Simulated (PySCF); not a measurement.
Output of ΔSCF core-hole calculations on `C1=CNN=N1`.

Level of theory: delta-SCF UKS SCAN, pcX-2 on the ionised atom, pcseg-1 elsewhere, spin-free X2C in PySCF. Atoms in this output count from 0. The cycles run on a coarse integration grid; for E(ground) and E(ion) the exchange–correlation energy is redone on a finer one, so they differ from the last cycle, and only they enter the binding energy.

Coordinates (Å, PBE0-D3(BJ)/def2-SVP):
```
C     -0.887681     0.315121     0.523360
C      0.187483     0.699844    -0.246077
N      0.835081    -0.464733    -0.470099
N      0.218959    -1.491616     0.108522
N     -0.822579    -1.027287     0.710196
H     -1.689812     0.916877     0.944106
H      0.529097     1.656484    -0.630845
H      1.683940    -0.626556    -0.998968
```

```
ground state, core basis on atom 0 (C), 116 functions
  cycle   1  E = -242.16451614  |g| = 3.87e-01
  cycle   2  E = -242.05168871  |g| = 7.76e-01
  cycle   3  E = -242.19799256  |g| = 1.49e-01
  cycle   4  E = -242.20265072  |g| = 4.71e-02
  cycle   5  E = -242.20309127  |g| = 1.66e-02
  cycle   6  E = -242.20313848  |g| = 6.79e-03
  cycle   7  E = -242.20314736  |g| = 1.67e-03
  cycle   8  E = -242.20314871  |g| = 1.14e-03
  cycle   9  E = -242.20314925  |g| = 1.21e-04
  E(ground) = -242.21574033 Eh
hole in C 1s of atom 0
  cycle   1  E = -230.92749143  |g| = 1.51e+00
  cycle   2  E = -229.76247229  |g| = 2.14e+00
  cycle   3  E = -231.24518653  |g| = 7.26e-01
  cycle   4  E = -231.36349330  |g| = 5.29e-01
  ...
  cycle  10  E = -231.49311043  |g| = 2.75e-03
  cycle  11  E = -231.49312713  |g| = 1.09e-03
  cycle  12  E = -231.49312977  |g| = 4.40e-04
  E(ion) = -231.50467400 Eh   <S^2> = 0.7815   hole on atom = 1.000
```

Q: What is the C 1s binding energy of atom 0?

A: (-231.504674 − (-242.215740)) Eh × 27.2114 eV/Eh = 291.46 eV, for the aromatic CH next to a ring nitrogen.

```
ground state, core basis on atom 2 (N), 116 functions
  cycle   1  E = -242.21484735  |g| = 7.49e-02
  cycle   2  E = -242.21470383  |g| = 3.06e-02
  cycle   3  E = -242.21448612  |g| = 4.15e-02
  cycle   4  E = -242.21492250  |g| = 1.03e-02
  cycle   5  E = -242.21494669  |g| = 1.24e-03
  cycle   6  E = -242.21494696  |g| = 2.46e-04
  E(ground) = -242.22534725 Eh
hole in N 1s of atom 2
  cycle   1  E = -226.52956018  |g| = 1.87e+00
  cycle   2  E = -224.94968660  |g| = 2.62e+00
  cycle   3  E = -226.77908882  |g| = 9.81e-01
  cycle   4  E = -227.03183144  |g| = 6.57e-01
  ...
  cycle  10  E = -227.23097638  |g| = 1.59e-03
  cycle  11  E = -227.23097878  |g| = 7.34e-04
  cycle  12  E = -227.23097926  |g| = 4.02e-04
  E(ion) = -227.24045680 Eh   <S^2> = 0.7697   hole on atom = 1.000
```

Q: What is the N 1s binding energy of atom 2?

A: (-227.240457 − (-242.225347)) Eh × 27.2114 eV/Eh = 407.76 eV, for the pyrrole-type nitrogen.

```
ground state, core basis on atom 3 (N), 116 functions
  cycle   1  E = -242.21481606  |g| = 7.45e-02
  cycle   2  E = -242.21477044  |g| = 2.25e-02
  cycle   3  E = -242.21441327  |g| = 4.34e-02
  cycle   4  E = -242.21489119  |g| = 5.27e-03
  cycle   5  E = -242.21489605  |g| = 2.07e-03
  cycle   6  E = -242.21489645  |g| = 2.84e-04
  E(ground) = -242.22683258 Eh
hole in N 1s of atom 3
  cycle   1  E = -226.56861668  |g| = 1.86e+00
  cycle   2  E = -224.97228863  |g| = 2.59e+00
  cycle   3  E = -226.96385654  |g| = 8.06e-01
  cycle   4  E = -227.07890634  |g| = 6.05e-01
  ...
  cycle  11  E = -227.27756833  |g| = 1.81e-03
  cycle  12  E = -227.27757671  |g| = 8.72e-04
  cycle  13  E = -227.27758140  |g| = 4.64e-04
  E(ion) = -227.28810135 Eh   <S^2> = 0.7839   hole on atom = 1.000
```

Q: What is the N 1s binding energy of atom 3?

A: (-227.288101 − (-242.226833)) Eh × 27.2114 eV/Eh = 406.50 eV, for the pyridine-type nitrogen.

```
ground state, core basis on atom 1 (C), 116 functions
  cycle   1  E = -242.20193010  |g| = 5.92e-02
  cycle   2  E = -242.20176528  |g| = 3.42e-02
  cycle   3  E = -242.20177136  |g| = 3.40e-02
  cycle   4  E = -242.20202265  |g| = 7.59e-03
  cycle   5  E = -242.20203712  |g| = 8.82e-04
  cycle   6  E = -242.20203506  |g| = 2.79e-04
  E(ground) = -242.21480689 Eh
hole in C 1s of atom 1
  cycle   1  E = -230.90015467  |g| = 1.51e+00
  cycle   2  E = -229.34001289  |g| = 2.37e+00
  cycle   3  E = -231.11458809  |g| = 8.58e-01
  cycle   4  E = -231.34619444  |g| = 5.12e-01
  ...
  cycle  11  E = -231.46826694  |g| = 1.44e-03
  cycle  12  E = -231.46827490  |g| = 6.94e-04
  cycle  13  E = -231.46827663  |g| = 3.33e-04
  E(ion) = -231.47977428 Eh   <S^2> = 0.7881   hole on atom = 1.000
```

Q: What is the C 1s binding energy of atom 1?

A: (-231.479774 − (-242.214807)) Eh × 27.2114 eV/Eh = 292.12 eV, for the aromatic CH next to a ring nitrogen.

The ground state is recomputed for each atom, because the flexible core basis sits on the ionised atom alone; energies of different blocks can't be mixed. Isolated species at its PBE0-D3(BJ)/def2-SVP geometry, gas phase.
Labels such as C1 count atoms from 1, the log's own numbers from 0.
